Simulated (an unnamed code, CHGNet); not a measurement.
## Antifluorite Na2Se: formation enthalpy by level of theory

No measured value is used here.

```
level (code)            value (eV/atom)
----------------------  ---------------
CHGNet-r²SCAN (CHGNet)           -1.247
LDA (unnamed code)                     -1.076
PBE (unnamed code)                     -1.073
PBEsol (unnamed code)              (withheld)
r²SCAN (unnamed code)                  -1.265
HSE06 (unnamed code)               (withheld)
PBE0 (unnamed code)                    -1.199
```

Complete the blanks.


- PBEsol (unnamed code), value (eV/atom): -1.044
- HSE06 (unnamed code), value (eV/atom): -1.184

At several levels, PBE, r²SCAN and HSE06 among them, the reference trigonal selenium relaxed to a cell well above its measured volume, further at HSE06 than at PBE or r²SCAN. Each level is taken at its own relaxed cell. Cutoffs and k meshes differ between the levels. The unnamed code's density-functional and Hartree–Fock values are scalar-relativistic unless marked +SOC, with PAW data made under PBE.

Machine-learned potentials (CHGNet-r²SCAN) are trained on DFT data, which may include these solids.
